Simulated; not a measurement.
Results of LDA (PAW) for corundum Cr2O3.

Numerical settings: plane-wave cutoff 520 eV, 8×8×8 k mesh, Fermi–Dirac smearing 0.01 eV, spin-polarised with opposed moments, scalar-relativistic PAW data made under PBE.

Starting structure:

```
Cr2O3
1.0
    2.48000     1.43183     4.53000
   -2.48000     1.43183     4.53000
    0.00000    -2.86366     4.53000
Cr O
4 6
Cartesian
  0.00000   0.00000  11.51073
  0.00000   0.00000   4.71573
  0.00000   0.00000   2.07927
  0.00000   0.00000   8.87427
  0.96224  -1.43183   5.66250
 -1.72112  -0.11741   5.66250
 -0.96224   1.43183   7.92750
 -0.75888  -1.54924   7.92750
  1.72112   0.11741   7.92750
  0.75888   1.54924   5.66250
```

Q: Into what structure does the relaxation of cell and atoms lead at this level, with the symmetry of the start kept?

A: The volume decreases by 8.2 %; final space group R-3c.
```
Cr2O3
1.0
    2.35989     1.36248     4.59256
   -2.35989     1.36248     4.59256
    0.00000    -2.72496     4.59256
Cr O
4 6
Direct
  0.84123   0.84123   0.84123
  0.34123   0.34123   0.34123
  0.15877   0.15877   0.15877
  0.65877   0.65877   0.65877
  0.42782   0.07218   0.75000
  0.07218   0.75000   0.42782
  0.57218   0.92782   0.25000
  0.25000   0.57218   0.92782
  0.92782   0.25000   0.57218
  0.75000   0.42782   0.07218
```
